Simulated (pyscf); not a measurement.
Routes from HO–PH–OH (SMILES OPO) + GaH₃ (SMILES [GaH3])

Candidate steps break at most two bonds and form at most two. Each was searched with GFN2-xTB (tblite) first. Structures and frequencies: ωB97X-D3(BJ)/def2-SVP in PySCF. Energies: ωB97M-D3(BJ)/def2-TZVP, kcal/mol, from the separated reactants, singlet surface; ΔG‡ with ideal gas, 1 atm, RRHO with modes under 100 cm⁻¹ raised to 100, one conformer, R ln 2 for chiral ones without a mode under 150 cm⁻¹.

```
products                           type   ΔE‡     ΔE  ΔG‡ 298 K  ΔG‡ 900 K  ν‡ (cm⁻¹)
-----------------  --------------------  ----  -----  ---------  ---------  ---------
HO–PH–O–GaH₂ + H₂  four-centre exchange   8.6  -18.6       17.8       38.9      1341i
HO–GaH₂ + HO–PH₂   four-centre exchange  17.2   -7.1       29.1       51.0       433i
```

Row 1: On the reactant side the descent ends in an adduct with a Ga–O contact (not fully relaxed), 15.0 kcal/mol under the separated species and 21.0 kcal/mol under the saddle at ωB97X-D3(BJ)/def2-TZVP. On the product side the descent ends in a loose complex of H₂ with HO–PH–O–GaH₂ (whose Ga–P and second Ga–O contacts lie within the molecule and are there without H₂ too), 1.6 kcal/mol under the separated species and 30.7 kcal/mol under the saddle at ωB97X-D3(BJ)/def2-TZVP. Row 2: On the reactant side the descent ends in an adduct with a Ga–O contact (not fully relaxed), 15.0 kcal/mol under the separated species and 29.3 kcal/mol under the saddle at ωB97X-D3(BJ)/def2-TZVP. On the product side the descent ends in a complex, 5.6 kcal/mol under the separated species and 27.9 kcal/mol under the saddle at ωB97X-D3(BJ)/def2-TZVP. 

Plain bond fissions and candidates not yet searched are not listed, and one of them may be faster. Each barrier is that of the saddle found; lower ones may exist. Elements up to Kr have no core potential and no relativistic terms here.
